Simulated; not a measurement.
Nudged elastic band run: CH5AlB

Input file:

```yaml
crystal:
  periodic: [false, false, false]
  atoms:
    - { symbol: B, position_ang: [-1.798188, 0.625276, -1.144391] }
    - { symbol: Al, position_ang: [0.119879, 0.618994, -0.445707] }
    - { symbol: C, position_ang: [0.767477, -0.717251, 0.842118] }
    - { symbol: H, position_ang: [-2.912628, 0.64355, -1.561968] }
    - { symbol: H, position_ang: [1.067569, 1.774505, -1.010989] }
    - { symbol: H, position_ang: [1.102805, -0.22985, 1.765708] }
    - { symbol: H, position_ang: [1.636495, -1.25121, 0.439157] }
    - { symbol: H, position_ang: [0.016581, -1.464014, 1.116072] }
magnetization:
  spin_polarized: true
  initial_magnetization: 1
basis:
  gaussian: { orbitals: "6-31G*" }
hamiltonian:
  xc: r2scanh
  dispersion: d4
neb:
  order_check: false
  images: 9
  f_tol: 0.05
  max_iterations: 25
  initial_path: idpp
  final_atoms:
    - { symbol: B, position_ang: [-1.82936608, 0.81246775, -0.96264913] }
    - { symbol: Al, position_ang: [0.14851466, 0.44807216, -0.61174338] }
    - { symbol: C, position_ang: [0.76228058, -0.69052329, 0.86832031] }
    - { symbol: H, position_ang: [-2.97790218, 1.0377042, -1.17896182] }
    - { symbol: H, position_ang: [1.17309306, 1.15204486, -1.61574457] }
    - { symbol: H, position_ang: [-0.05222073, -1.12021722, 1.45914989] }
    - { symbol: H, position_ang: [1.40313712, -0.11976622, 1.55213467] }
    - { symbol: H, position_ang: [1.37245358, -1.51978225, 0.48949403] }
```

Run as:

```bash
$ dft run input.yaml --threads 1 --pin off --max-ram 2048MiB --backend cpu --events-out ev --progress --plain --runs-dir out
```

Output, in part (warnings, iteration lines, the closing report on the highest movable image, with atoms numbered from 0):

```
NEB end point (image 0): max|allowed force component| = 5.155e-4 eV/Å (the criterion of neb.relax_end_points is 1.000e-2)
NEB end point (image 10): max|allowed force component| = 1.482e-2 eV/Å (the criterion of neb.relax_end_points is 1.000e-2)
NEB iter   1: max|band force component| = 3.387e-1 eV/Å  barrier→ = 0.0197 eV  barrier← = 0.0197 eV  CI = image 5  Δτ_max = 0.0347 Å  (603 SCF iters)
NEB iter   2: max|band force component| = 1.111e-1 eV/Å  barrier→ = 0.0118 eV  barrier← = 0.0118 eV  CI = image 5  Δτ_max = 0.0184 Å  (354 SCF iters)
NEB iter   3: max|band force component| = 1.331e-2 eV/Å  barrier→ = 0.0106 eV  barrier← = 0.0106 eV  CI = image 5  Δτ_max = 0.0000 Å  (770 SCF iters)
Total energy: -8386.25232977 eV, -308.1890887129 hartree
Atom 0 at    -1.792034     1.120139    -0.656050 Å, force     0.004292     0.002854    -0.004154 eV/Å
Atom 1 at     0.138406     0.455720    -0.611283 Å, force    -0.005238    -0.004295     0.006264 eV/Å
Atom 2 at     0.772656    -0.843022     0.723601 Å, force    -0.007259     0.010509    -0.008074 eV/Å
Atom 3 at    -2.909290     1.527182    -0.707980 Å, force    -0.002379    -0.003350     0.004728 eV/Å
Atom 4 at     1.088391     1.068262    -1.739944 Å, force     0.003666     0.005034    -0.008031 eV/Å
Atom 5 at     0.630910    -0.478090     1.747092 Å, force     0.007600     0.005256     0.003694 eV/Å
Atom 6 at     1.838300    -1.056141     0.590935 Å, force    -0.003503    -0.008345     0.012637 eV/Å
Atom 7 at     0.232651    -1.794050     0.653630 Å, force     0.002821    -0.007663    -0.007065 eV/Å
Dipole moment:    -0.116401    -0.068486     0.130098 e Å
```

It converged. A vibrational analysis at the climbing image gives one clearly imaginary mode, 73i cm⁻¹: a first-order saddle point.

Final band (atoms are numbered from 1 in the order of the input):

```tsv
image	path coordinate (Å)	energy (eV)	dihedral B1–Al2–C3–H8 (°)
0	0.00	0.000	2
1	0.31	0.001	14
2	0.62	0.004	25
3	0.93	0.007	37
4	1.25	0.010	49
5	1.56	0.011	61
6	1.88	0.009	73
7	2.19	0.007	85
8	2.51	0.003	98
9	2.83	0.001	110
10	3.14	0.000	123
```

Run time: 3.3 min on 1 thread of Arm Neoverse V2 (shared host), peak memory 0.18 GiB.
